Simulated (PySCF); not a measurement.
C₂H₄O₂, SMILES COC=O. Heavy atoms are numbered as in [CH3:1][O:2][CH:3]=[O:4]. Hydrogens are named by the atom that carries them.

The structure is a stationary point at PBE-D3(BJ)/def2-SVP. One conformer was computed; it need not be the lowest.

All values below come from PBE/def2-TZVPD (PySCF).

Mulliken values depend strongly on the basis, most of all with diffuse functions as here. Atomic charges (e), one atom of each kind:

```tsv
atom	meta-Löwdin	IAO	Mulliken
C1 (CH3)	[?]	-0.23	-0.39
O2	-0.29	-0.31	-0.16
C3 (CH)	[?]	0.36	0.11
O4	-0.41	-0.43	-0.40
H on C1	0.13	0.16	0.21
H on C3	[?]	0.13	0.24
```

**Question.** Complete the blanks. (An estimate is asked for; the answer gives what the named calculation found.)

**Answer.** 
- C1 (CH3), meta-Löwdin: -0.15
- C3 (CH), meta-Löwdin: 0.38
- H on C3, meta-Löwdin: 0.09
